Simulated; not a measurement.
Program: an electronic-structure code.

The input (input.yaml):

```yaml
crystal:
  periodic: [false, false, false]
  atoms:
    - { symbol: Si, position_ang: [-1.103732, -0.771995, -0.20827] }
    - { symbol: Si, position_ang: [-0.084727, 1.341419, -0.216525] }
    - { symbol: H, position_ang: [-0.128303, -1.831975, -0.604022] }
    - { symbol: H, position_ang: [-1.628241, -1.088389, 1.155003] }
    - { symbol: H, position_ang: [-2.243824, -0.79118, -1.174774] }
    - { symbol: H, position_ang: [2.461639, -0.835415, 1.06279] }
    - { symbol: H, position_ang: [2.318256, -1.454693, 0.645615] }
    - { symbol: H, position_ang: [0.91463, 1.451678, 0.888375] }
    - { symbol: H, position_ang: [0.612108, 1.575102, -1.517896] }
    - { symbol: H, position_ang: [-1.117805, 2.405551, -0.030296] }
basis:
  gaussian: { orbitals: def2-SVPD }
hamiltonian:
  xc: pbe0
  dispersion: d4
neb:
  order_check: false
  images: 7
  f_tol: 0.05
  max_iterations: 8
  initial_path: linear
  final_atoms:
    - { symbol: H, position_ang: [-0.8760204, 1.94066113, 0.38628502] }
    - { symbol: H, position_ang: [0.85346378, 1.8061441, -1.32809591] }
    - { symbol: H, position_ang: [1.24954495, 3.09266948, 0.70447512] }
    - { symbol: H, position_ang: [0.83849409, -2.27615195, -0.03776168] }
    - { symbol: H, position_ang: [1.15632209, 0.66337051, 0.80171188] }
    - { symbol: H, position_ang: [-0.73055309, -0.75526493, -1.11505677] }
    - { symbol: H, position_ang: [-1.08719113, -1.43414632, 1.19778624] }
    - { symbol: H, position_ang: [-1.4030588, -3.03836844, -0.60933334] }
    - { symbol: Si, position_ang: [0.59377314, 1.87726034, 0.1385979] }
    - { symbol: Si, position_ang: [-0.59477363, -1.87607093, -0.13860846] }
```

Run as:

```bash
$ dft run input.yaml --threads 2 --pin off --max-ram 3072MiB --backend cpu --events-out ev --progress --plain --runs-dir out
```

**Question.** What happens when this is run?

**Answer.** The input was rejected before any iteration.

```
Error: 4 input errors — fix all and re-run
  1. invalid value for `neb.final_atoms`: atom 0 is H but atom 0 of crystal.atoms is Si — the final endpoint must list the same atoms in the same order
  2. invalid value for `neb.final_atoms`: atom 1 is H but atom 1 of crystal.atoms is Si — the final endpoint must list the same atoms in the same order
  3. invalid value for `neb.final_atoms`: atom 8 is Si but atom 8 of crystal.atoms is H — the final endpoint must list the same atoms in the same order
  4. invalid value for `neb.final_atoms`: atom 9 is Si but atom 9 of crystal.atoms is H — the final endpoint must list the same atoms in the same order
```

Timing: the PBE0-D4/def2-SVPD path search behind this (10 atoms in its input) lasted 0.02 s of wall time on 2 threads of Intel Xeon 6975P-C (Granite Rapids). The host was shared, and the program was a development build.
